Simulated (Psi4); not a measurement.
**BSiH4F (SMILES FB[SiH3]) at DSD-PBEP86/6-311+G(d,p) (density fitting for correlation)**

What is the vertical ionisation energy of BSiH4F at DSD-PBEP86/6-311+G** (density fitting for correlation)? 

Program for the calculation: Psi4 1.11.

2 further runs of the same task are left out: 2 set aside as unsound or not needed.

**1. The structure to begin with**

BSiH4F: 7 atoms, total charge 0, spin state singlet. SMILES: `FB[SiH3]`. The shape is that of a PBE0-D4/def2-TZVP optimisation.

Bond lengths: F1–B2 1.321 Å, B2–Si3 2.035 Å, B2–H4 1.203 Å, Si3–H5 1.490 Å, Si3–H6 1.491 Å, Si3–H7 1.487 Å. Angles: F1–B2–Si3 121.0°, F1–B2–H4 116.1°, Si3–B2–H4 122.9°, B2–Si3–H5 109.0°, B2–Si3–H6 108.5°, B2–Si3–H7 113.6°, H5–Si3–H6 107.5°, H5–Si3–H7 109.1°, H6–Si3–H7 109.0°.

**2. The energy at DSD-PBEP86/6-311+G(d,p) (density fitting for correlation)**

bfh4si.py

```python
import psi4

psi4.set_memory('1600 MB')
psi4.set_num_threads(1)
psi4.core.set_output_file('bfh4si.out', False)

molecule = psi4.geometry("""
0 1
F     -2.60668822    -3.02639639     1.08054540
B     -0.35281187    -2.20852292     0.38550413
Si     0.27646693     1.52236337    -0.30443488
H      1.27254157    -3.78871191     0.20276761
H      1.38535822     1.80374359    -2.87673008
H      2.17866525     2.46382492     1.54730775
H     -2.03788065     3.10463105    -0.12132042
units au
symmetry c1
""")

options = {'basis': '6-311+G**', 'reference': 'rks', 'puream': True, 'e_convergence': 1e-09, 'd_convergence': 1e-08, 'scf_type': 'pk', 'dft_radial_points': 99, 'dft_spherical_points': 590, 'num_frozen_docc': 7}
psi4.set_options(options)

energy_value, wavefunction = psi4.energy('DSD-PBEP86', molecule=molecule, return_wfn=True)
print('E =', round(energy_value, 9))
for k, v in sorted(psi4.core.scalar_variables().items()):
    print(f'{k:45s} {v:18.10f}')
```

Launch:

```bash
$ python bfh4si.py
```

bfh4si.out:

```text
[...]
  Running in c1 symmetry.
[...]
  Nuclear repulsion =   88.522540667426682
[...]
  Multiplicity = 1
[...]
  Nalpha       = 16
  Nbeta        = 16
[...]
    Number of basis functions: 98
[...]
   @RKS iter   1:  -415.87441462824933   -8.01114e-01   3.64787e-03 ADIIS/DIIS
[...]
   @RKS iter  10:  -415.92386358486226   -6.25278e-12   4.04477e-09 DIIS
[...]
    Orbital Energies [Eh]
    ---------------------
    Doubly Occupied:
       1A    -67.832535     2A    -25.753280     3A     -7.373558
       4A     -5.826076     5A     -4.017191     6A     -4.017065
       7A     -4.016608     8A     -1.495213     9A     -0.730915
      10A     -0.671964    11A     -0.632278    12A     -0.612131
      13A     -0.536029    14A     -0.443548    15A     -0.441670
      16A     -0.379017
[...]
  @RKS Final Energy:  -415.92386358486226
   => Energetics <=
    Nuclear Repulsion Energy =             88.5225406674266821
    One-Electron Energy =                -751.8672917884764502
    Two-Electron Energy =                 257.9123256933580706
    DFT Exchange-Correlation Energy =     -10.4914381571706024
    Empirical Dispersion Energy =           0.0000000000000000
    VV10 Nonlocal Energy =                  0.0000000000000000
    Total Energy =                       -415.9238635848622607
[...]
 Multipole Moments:
 ------------------------------------------------------------------------------------
     Multipole            Electronic (a.u.)      Nuclear  (a.u.)        Total (a.u.)
 ------------------------------------------------------------------------------------
 L = 1.  Multiply by 2.5417464519 to convert [e a0] to [Debye]
 Dipole X            :         -3.2692866            3.5563679            0.2870813
 Dipole Y            :         -4.9499627            4.9902124            0.0402497
 Dipole Z            :          1.5111439           -1.5964849           -0.0853410
 Magnitude           :                                                    0.3021900
[...]
```

Standard output:

```text
E = -416.137052529
CURRENT ENERGY                                   -416.1370525288
CURRENT REFERENCE ENERGY                         -415.9238635849
DD SOLVATION ENERGY                                 0.0000000000
DFT FUNCTIONAL TOTAL ENERGY                      -415.9238635849
DFT TOTAL ENERGY                                 -416.1370525288
DFT VV10 ENERGY                                     0.0000000000
DFT XC ENERGY                                     -10.4914381572
DOUBLE-HYBRID CORRECTION ENERGY                    -0.2131889439
DSD-PBEP86 DOUBLE-HYBRID CORRECTION ENERGY         -0.2131889439
DSD-PBEP86 TOTAL ENERGY                          -416.1370525288
GRID ELECTRONS ALPHA                               15.9999999755
GRID ELECTRONS BETA                                15.9999999755
GRID ELECTRONS TOTAL                               31.9999999511
NUCLEAR REPULSION ENERGY                           88.5225406674
ONE-ELECTRON ENERGY                              -751.8672917885
PCM POLARIZATION ENERGY                             0.0000000000
PE ENERGY                                           0.0000000000
SCF ITERATION ENERGY                             -415.9238635849
SCF ITERATIONS                                     10.0000000000
SCF TOTAL ENERGY                                 -415.9238635849
TWO-ELECTRON ENERGY                               257.9123256934
XC GRID RADIAL POINTS                              99.0000000000
XC GRID SPHERICAL POINTS                          590.0000000000
XC GRID TOTAL POINTS                           394214.0000000000
```

It took 13 s on 1 thread of Intel Xeon Platinum 8488C (Sapphire Rapids), shared host; peak memory 0.84 GiB.

**3. The doublet cation**

run_ase.py

```python
import numpy as np
from ase.calculators.psi4 import Psi4
from ase import Atoms

mol = Atoms(['F', 'B', 'Si', 'H', 'H', 'H', 'H'], positions=[
    [-1.379400, -1.601500, 0.571800],
    [-0.186700, -1.168700, 0.204000],
    [0.146300, 0.805600, -0.161100],
    [0.673400, -2.004900, 0.107300],
    [0.733100, 0.954500, -1.522300],
    [1.152900, 1.303800, 0.818800],
    [-1.078400, 1.642900, -0.064200],
])
calc = Psi4(atoms=mol, method='dsd-pbep86', basis='6-311+G**', memory='1600MB', num_threads=1, charge=1, multiplicity=2, label='bfh4si', reference='uks')
calc.psi4.set_options({'puream': True, 'e_convergence': 1e-09, 'd_convergence': 1e-08, 'scf_type': 'pk', 'dft_radial_points': 99, 'dft_spherical_points': 590, 'num_frozen_docc': 7, 'maxiter': 200})
mol.calc = calc

print(f'energy: {mol.get_potential_energy():.6f} eV')
```

Launch:

```bash
$ python run_ase.py
```

bfh4si.dat:

```text
[...]
  Running in c1 symmetry.
[...]
  Nuclear repulsion =   88.522540681025205
[...]
  Multiplicity = 2
[...]
  Nalpha       = 16
  Nbeta        = 15
[...]
    Number of basis functions: 98
[...]
   @UKS iter   1:  -415.48724193013351   -4.13948e-01   3.27885e-03 DIIS/ADIIS
[...]
   @UKS iter  15:  -415.53790080068023   -4.77485e-12   7.44400e-09 DIIS
[...]
   @S^2 Observed:                7.599041835E-01
[...]
    Orbital Energies [Eh]
    ---------------------
    Alpha Occupied:
       1A    -68.106543     2A    -26.030785     3A     -7.691734
       4A     -6.099266     5A     -4.296268     6A     -4.287536
       7A     -4.287303     8A     -1.763791     9A     -1.013293
      10A     -0.942837    11A     -0.907894    12A     -0.869882
      13A     -0.819136    14A     -0.697733    15A     -0.676179
      16A     -0.674867
    Alpha Virtual:
      17A     -0.243247    18A     -0.138565    19A     -0.113922
      20A     -0.103132    21A     -0.079376    22A     -0.077243
      23A     -0.070590    24A     -0.064579    25A     -0.042914
[...]
  @UKS Final Energy:  -415.53790080068023
   => Energetics <=
    Nuclear Repulsion Energy =             88.5225406810252053
    One-Electron Energy =                -743.3474976900090496
    Two-Electron Energy =                 249.6755866226546914
    DFT Exchange-Correlation Energy =     -10.3885304143511483
    Empirical Dispersion Energy =           0.0000000000000000
    VV10 Nonlocal Energy =                  0.0000000000000000
    Total Energy =                       -415.5379008006802337
[...]
 Multipole Moments:
 ------------------------------------------------------------------------------------
     Multipole            Electronic (a.u.)      Nuclear  (a.u.)        Total (a.u.)
 ------------------------------------------------------------------------------------
 L = 1.  Multiply by 2.5417464519 to convert [e a0] to [Debye]
 Dipole X            :         -2.5652384            3.5563679            0.9911296
 Dipole Y            :         -4.7666074            4.9902124            0.2236050
 Dipole Z            :          1.3115272           -1.5964849           -0.2849577
 Magnitude           :                                                    1.0552431
[...]
```

The script printed:

```text
energy: -11313.001726 eV
```

Run time: 23 s. Hardware: 1 thread of Intel Xeon Platinum 8488C (Sapphire Rapids), shared host; peak memory 0.85 GiB.

**4. Outcome**

Level: DSD-PBEP86/6-311+G** (density fitting for correlation), 7 core orbitals frozen.

| quantity | value |
| --- | --- |
| singlet BSiH4F: total energy | -416.13705 Eh |
| singlet BSiH4F: HOMO energy (SCF part's orbitals) | -10.31 eV |
| singlet BSiH4F: LUMO energy (SCF part's orbitals) | 0.29 eV |
| singlet BSiH4F: HOMO–LUMO gap (SCF part's orbitals) | 10.60 eV |
| doublet cation: total energy | -415.74515 Eh |
| doublet cation: HOMO energy (SCF part's orbitals) (highest over α and β) | -18.01 eV |
| doublet cation: LUMO energy (SCF part's orbitals) (lowest over α and β) | -10.69 eV |
| doublet cation: ⟨S²⟩ | 0.760 |
| vertical ionisation energy (to the doublet cation) | 10.664 eV |

In words: The vertical ionisation energy comes to 10.66 eV (1029 kJ/mol). The negative HOMO energy of the first species, 10.31 eV, lies 0.35 eV below that difference.
